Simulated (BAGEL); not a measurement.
# PH2 (SMILES [PH2]): CASPT2(7,6)/cc-pVTZ (density fitting with cc-pvqz-jkfit)

What is the vertical doublet–quartet gap of PH2 at CASPT2(7,6)/cc-pVTZ (density fitting with cc-pvqz-jkfit)? 

The calculation is run with BAGEL 1.2.2.

3 further runs of the same task are left out: 1 that didn't finish, 2 set aside as unsound or not needed.

### Step 1. The structure to begin with

PH2 has 3 atoms, charge 0, and is taken as a doublet. As SMILES, `[PH2]`. The coordinates come from a PBE0-D4/def2-TZVP relaxation.

Bond lengths: P1–H2 1.424 Å, P1–H3 1.424 Å. Angles: H2–P1–H3 91.5°.

### Step 2. The energy at CASPT2(7,6)/cc-pVTZ (density fitting with cc-pvqz-jkfit)

Contents of calc.json:

```json
{ "bagel" : [

{
  "title" : "molecule",
  "basis" : "cc-pvtz.json",
  "df_basis" : "cc-pvqz-jkfit",
  "angstrom" : true,
  "geometry" : [
    { "atom" : "P", "xyz" : [       0.525730,      -0.309370,       0.258210 ] },
    { "atom" : "H", "xyz" : [       0.114640,       1.051490,       0.176750 ] },
    { "atom" : "H", "xyz" : [      -0.640370,      -0.742120,      -0.434970 ] }
  ]
},

{
  "title" : "hf",
  "charge" : 1
},

{
  "title" : "casscf",
  "nstate" : 1,
  "nact" : 6,
  "nclosed" : 5,
  "nspin" : 1,
  "maxiter" : 200,
  "natocc" : true
},

{
  "title" : "print",
  "file" : "orbitals.molden",
  "orbitals" : true
},

{
  "title" : "smith",
  "method" : "caspt2",
  "ms" : true,
  "xms" : true,
  "sssr" : true,
  "shift" : 0.0,
  "ncore" : 5
}

]}
```

The basis set cc-pVTZ is read from a file made from the Basis Set Exchange's data (not shown).

On the command line:

```console
$ BAGEL_NUM_THREADS=1 BAGEL calc.json > calc.out
```

Log:

```text
* using 1 threads per process

  ===============================================================
  ===============================================================

  *** Geometry ***

  { "atom" : "P", "xyz" : [      0.993486,     -0.584625,      0.487946 ] },
  { "atom" : "H", "xyz" : [      0.216638,      1.987028,      0.334009 ] },
  { "atom" : "H", "xyz" : [     -1.210124,     -1.402404,     -0.821974 ] },

  Number of auxiliary basis functions:      250

  Since a DF basis is specified, we compute 2- and 3-index integrals:
    o Being stored without compression. Storage requirement is 0.008 GB

  Number of basis functions:       62
  Number of electrons      :       17

    * METHOD: MOLECULE                             0.05

  *** RHF ***

  === Nuclear Repulsion ===
    11.4083856825

      * DIIS with orbital gradients will be used.

  === RHF iteration (cc-pvtz.json) ===
      0       -341.50375680          0.01179390           0.01
      1       -341.54134203          0.00288751           0.01
      2       -341.54376343          0.00085846           0.01
      3       -341.54397226          0.00016330           0.01
      4       -341.54398091          0.00003954           0.01
      5       -341.54398137          0.00000429           0.01
      6       -341.54398138          0.00000049           0.01
      7       -341.54398138          0.00000010           0.01
      8       -341.54398138          0.00000001           0.01
      9       -341.54398138          0.00000000           0.01
    * SCF iteration converged.

    * Permanent dipole moment:
           (    0.289955,    -0.170626,     0.142412) a.u.

    * METHOD: HF                                   0.13

  ---------------------------
      CASSCF calculation
  ---------------------------

    * nstate   :      1
    * nclosed  :      5
    * nact     :      6
    * nvirt    :     51
  === CASSCF iteration (cc-pvtz.json) ===

    * Using the second-order algorithm

      0  0      -341.87584678     1.55e-02      0.01

      1  0      -341.90764222     1.94e-03      0.07

      2  0      -341.91582728     7.00e-04      0.08

      3  0      -341.91632347     2.73e-04      0.08

      4  0      -341.91649728     1.54e-04      0.08

      5  0      -341.91657462     9.66e-05      0.08

      6  0      -341.91660742     6.28e-05      0.08

      7  0      -341.91662091     4.11e-05      0.08

      8  0      -341.91662638     2.68e-05      0.08

      9  0      -341.91662858     1.73e-05      0.08

     10  0      -341.91662946     1.11e-05      0.08

     11  0      -341.91662981     7.14e-06      0.08

     12  0      -341.91662996     4.56e-06      0.08

     13  0      -341.91663001     2.91e-06      0.08

     14  0      -341.91663004     1.85e-06      0.08

     15  0      -341.91663005     1.18e-06      0.08

     16  0      -341.91663005     7.47e-07      0.08

     17  0      -341.91663005     4.75e-07      0.08

     18  0      -341.91663005     3.01e-07      0.08

     19  0      -341.91663005     1.91e-07      0.08

     20  0      -341.91663005     1.21e-07      0.08

     21  0      -341.91663005     7.70e-08      0.08

     22  0      -341.91663005     4.89e-08      0.08

     23  0      -341.91663005     3.10e-08      0.07

     24  0      -341.91663005     1.97e-08      0.07

     25  0      -341.91663005     1.25e-08      0.07

     26  0      -341.91663005     7.92e-09      0.07

    * Second-order optimization converged. *

     guess   0:   closed 111...               open ...1..

  === FCI iteration ===

      0  0      -341.88059594     1.20e-02      0.00
      1  0      -341.91550876     2.50e-03      0.00
      2  0      -341.91658930     4.24e-04      0.00
      3  0      -341.91662653     1.23e-04      0.00
      4  0      -341.91662989     2.79e-05      0.00
      5  0      -341.91663004     6.57e-06      0.00
      6  0      -341.91663005     1.51e-06      0.00
      7  0      -341.91663005     2.65e-07      0.00
      8  0      -341.91663005     5.88e-08      0.00
      9  0      -341.91663005     1.30e-08      0.00
     10  0      -341.91663005     2.60e-09      0.00
     11  0      -341.91663005     4.21e-10      0.00
     12  0 *    -341.91663005     7.98e-11      0.00

     * ci vector, state   0, <S^2> = 0.7500
       222a..     0.9841238402
       22.a2.     0.0738376572
       2.2a2.     0.0543348113
       2ababa    -0.0518696122
       22.a.2     0.0515519639
       2baaab    -0.0508037203
       2baaba    -0.0506633609

    * METHOD: CASSCF                               2.09

    * METHOD: PRINT                                0.01

  === SMITH program ===

    * freezing 5 orbitals

    * Approximate memory requirement for SMITH calulation per MPI process:
      o Storage requirement for T-amplitude, lambda, and residual is 0.00 GB
      o Storage requirement for MO integrals is 0.00 GB
    * Calculating and saving rdm4f

    * Zeroth order energy : state  0       -3.5768887643

    * CASPT2 iteration is performed using redundant basis

      ---- iteration ----

        0    -0.11986923     0.00724308      0.03
        1    -0.12088726     0.00072945      0.03
        2    -0.12091534     0.00008737      0.03
        3    -0.12091551     0.00000887      0.03
        4    -0.12091552     0.00000130      0.03
        5    -0.12091552     0.00000012      0.03

      -------------------

    * CASPT2 energy : state  0     -342.0375455677
        reference weight              0.9471878746

    * METHOD: SMITH                                0.29

  ===============================================================
```

Wall time 2.7 s (1 thread of Arm Neoverse V2, shared host).

### Step 3. The quartet, same level

Contents of caspt2.json:

```json
{ "bagel" : [

{
  "title" : "molecule",
  "basis" : "cc-pvtz.json",
  "df_basis" : "cc-pvqz-jkfit",
  "angstrom" : "true",
  "geometry" : [
    { "atom" : "P", "xyz" : [    0.525730,   -0.309370,    0.258210 ] },
    { "atom" : "H", "xyz" : [    0.114640,    1.051490,    0.176750 ] },
    { "atom" : "H", "xyz" : [   -0.640370,   -0.742120,   -0.434970 ] }
  ]
},
{
  "title" : "hf",
  "charge" : 1
},
{
  "title" : "casscf",
  "nstate" : 1,
  "nact" : 6,
  "nclosed" : 5,
  "nspin" : 3,
  "maxiter" : 200,
  "natocc" : "true"
},
{
  "title" : "print",
  "file" : "orbitals.molden",
  "orbitals" : "true"
},
{
  "title" : "smith",
  "method" : "caspt2",
  "ms" : "true",
  "xms" : "true",
  "sssr" : "true",
  "shift" : 0.0,
  "ncore" : 5
}

]}
```

The basis set cc-pVTZ is read from a file made from the Basis Set Exchange's data (not shown).

On the command line:

```console
$ BAGEL_NUM_THREADS=1 BAGEL caspt2.json > caspt2.out
```

Log:

```text
* using 1 threads per process

  ===============================================================
  ===============================================================

  *** Geometry ***

  { "atom" : "P", "xyz" : [      0.993486,     -0.584625,      0.487946 ] },
  { "atom" : "H", "xyz" : [      0.216638,      1.987028,      0.334009 ] },
  { "atom" : "H", "xyz" : [     -1.210124,     -1.402404,     -0.821974 ] },

  Number of auxiliary basis functions:      250

  Since a DF basis is specified, we compute 2- and 3-index integrals:
    o Being stored without compression. Storage requirement is 0.008 GB

  Number of basis functions:       62
  Number of electrons      :       17

    * METHOD: MOLECULE                             0.06

  *** RHF ***

  === Nuclear Repulsion ===
    11.4083856825

      * DIIS with orbital gradients will be used.

  === RHF iteration (cc-pvtz.json) ===
      0       -341.50375680          0.01179390           0.01
      1       -341.54134203          0.00288751           0.01
      2       -341.54376343          0.00085846           0.01
      3       -341.54397226          0.00016330           0.01
      4       -341.54398091          0.00003954           0.01
      5       -341.54398137          0.00000429           0.01
      6       -341.54398138          0.00000049           0.01
      7       -341.54398138          0.00000010           0.01
      8       -341.54398138          0.00000001           0.01
      9       -341.54398138          0.00000000           0.01
    * SCF iteration converged.

    * Permanent dipole moment:
           (    0.289955,    -0.170626,     0.142412) a.u.

    * METHOD: HF                                   0.13

  ---------------------------
      CASSCF calculation
  ---------------------------

    * nstate   :      1
    * nclosed  :      5
    * nact     :      6
    * nvirt    :     51
  === CASSCF iteration (cc-pvtz.json) ===

    * Using the second-order algorithm

      0  0      -341.66344743     1.24e-02      0.01

      1  0      -341.69201145     1.43e-03      0.08

      2  0      -341.69696769     3.27e-04      0.07

      3  0      -341.69715476     1.09e-04      0.08

      4  0      -341.69716874     3.91e-05      0.08

      5  0      -341.69717020     1.42e-05      0.08

      6  0      -341.69717036     5.15e-06      0.08

      7  0      -341.69717039     1.86e-06      0.08

      8  0      -341.69717039     6.65e-07      0.08

      9  0      -341.69717039     2.37e-07      0.08

     10  0      -341.69717039     8.44e-08      0.07

     11  0      -341.69717039     3.01e-08      0.07

     12  0      -341.69717039     1.08e-08      0.07

     13  0      -341.69717039     4.14e-09      0.06

    * Second-order optimization converged. *

     guess   0:   closed 11....               open ..111.

  === FCI iteration ===

      0  0      -341.67693122     1.49e-02      0.00
      1  0      -341.69659278     2.37e-03      0.00
      2  0      -341.69713687     5.73e-04      0.00
      3  0      -341.69716951     1.05e-04      0.00
      4  0      -341.69717037     1.59e-05      0.00
      5  0      -341.69717039     2.31e-06      0.00
      6  0      -341.69717039     3.51e-07      0.00
      7  0      -341.69717039     5.50e-08      0.00
      8  0      -341.69717039     1.01e-08      0.00
      9  0      -341.69717039     1.89e-09      0.00
     10  0      -341.69717039     3.09e-10      0.00
     11  0 *    -341.69717039     7.90e-11      0.00

     * ci vector, state   0, <S^2> = 3.7500
       22aaa.    -0.9870179894
       2a2a.a     0.0934242834
       2.aaa2    -0.0598610855
       2aaa.2     0.0510517613

    * METHOD: CASSCF                               1.00

    * METHOD: PRINT                                0.01

  === SMITH program ===

    * freezing 5 orbitals

    * Approximate memory requirement for SMITH calulation per MPI process:
      o Storage requirement for T-amplitude, lambda, and residual is 0.00 GB
      o Storage requirement for MO integrals is 0.00 GB
    * Calculating and saving rdm4f

    * Zeroth order energy : state  0       -3.0616603806

    * CASPT2 iteration is performed using redundant basis

      ---- iteration ----

        0    -0.11680407     0.00426462      0.03
        1    -0.11732960     0.00045466      0.03
        2    -0.11734352     0.00006912      0.03
        3    -0.11734373     0.00000965      0.03
        4    -0.11734374     0.00000154      0.03
        5    -0.11734374     0.00000024      0.03

      -------------------

    * CASPT2 energy : state  0     -341.8145141266
        reference weight              0.9458046455

    * METHOD: SMITH                                0.28

  ===============================================================
```

It took 1.6 s on 1 thread of Arm Neoverse V2, shared host.

### Step 4. Outcome

At CASPT2(7,6)/cc-pVTZ (density fitting with cc-pvqz-jkfit), 5 core orbitals frozen:

```
                                        quantity          value
                           doublet: total energy  -342.03755 Eh
                           quartet: total energy  -341.81451 Eh
vertical energy of the quartet above the doublet       6.069 eV
```

What this shows: At this shape the quartet lies 6.07 eV (140 kcal/mol) above the doublet.
